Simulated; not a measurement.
A run for the program: R-CCSD(T)/aug-cc-pV(D+d)Z on C2H2 (SMILES C#C) with ghost functions, monomers drawn apart or pushed together. Files ending in .json are basis or fitting sets from the Basis Set Exchange.

Input:
```yaml
crystal:
  periodic: [false, false, false]
  atoms:
    - {symbol: C, position_ang: [1.48202710, 0.13156655, 6.54300537]}
    - {symbol: C, position_ang: [0.30306450, 0.09785118, 6.74582112]}
    - {symbol: H, position_ang: [2.52819895, 0.16187770, 6.35945189]}
    - {symbol: H, position_ang: [-0.74419474, 0.06825975, 6.92328228]}
basis:
  gaussian:
    orbitals: aug-cc-pV_D+d_Z.json
    ghost_atoms:
      - {symbol: Si, position_ang: [-0.29028373, -0.03819168, 0.13972223]}
      - {symbol: H, position_ang: [-0.54334832, -0.04653378, -1.32105871]}
      - {symbol: H, position_ang: [1.09635556, 0.41419037, 0.38738138]}
      - {symbol: H, position_ang: [-0.47525927, -1.40575667, 0.67126502]}
      - {symbol: H, position_ang: [-1.24275235, 0.88783668, 0.79035692]}
magnetization: {spin_polarized: false}
correlation: {method: ccsd_t, electrons: outside_noble_gas}
scf: {lower_state_search: off}
```

The log:

```
WARN dft: RAYON_NUM_THREADS=1 ignored (pool sized by the plan → 1); use --threads N
Functional definition: HF
these checks for a lower state are left out or cut short: stability, starts, cluster_reference, orbital_swaps, neighbouring_geometries, increment
integrals: 0.25 GiB planned
1155 factors; integrals over basis functions are off by at most 1.8e-3 eV
mean field: 0.22 GiB planned
mean field evaluation 1: about -2089.0855 eV, gradient 2.3e1 eV
mean field evaluation 2: about -2089.0857 eV, gradient 2.3e1 eV
mean field evaluation 4: about -2090.6051 eV, gradient 1.6e0 eV
mean field evaluation 8: about -2090.6151 eV, gradient 3.6e-5 eV
mean field -2090.61505889 eV, -76.8286863446 hartree, gradient 1.6e-6 eV, S^2 0.000000; 0 other end points of the search recorded, 0 dependent functions left out
2 core orbitals not correlated
reference -2090.61505889 eV, -76.8286863446 hartree; 5, 5 occupied and 125, 125 virtual orbitals, 1155 factors
second order -7.12590136 eV of doubles, -0.00000000 eV of singles
coupled cluster: 0.88 GiB planned
cycle   1  -7.27610508 eV  change   -1.5e-1 eV  update   6.5e-2
cycle   2  -7.50718336 eV  change   -2.3e-1 eV  update   2.2e-2
cycle   3  -7.56183587 eV  change   -5.5e-2 eV  update   1.0e-2
cycle   4  -7.56755477 eV  change   -5.7e-3 eV  update   3.1e-3
cycle   5  -7.56875236 eV  change   -1.2e-3 eV  update   7.5e-4
cycle   6  -7.56883887 eV  change   -8.7e-5 eV  update   1.9e-4
cycle   7  -7.56890643 eV  change   -6.8e-5 eV  update   4.4e-5
cycle   8  -7.56892513 eV  change   -1.9e-5 eV  update   1.4e-5
cycle   9  -7.56892169 eV  change    3.4e-6 eV  update   4.1e-6
perturbative correction -0.32935688 eV, -0.0121036422 hartree
Total energy: -2098.51333746 eV, -77.1189427284 hartree
Checks for a lower state left out: stability, starts, cluster_reference, orbital_swaps, neighbouring_geometries, increment
```

Self-consistency was reached.

Cost: roughly 5 core-seconds.
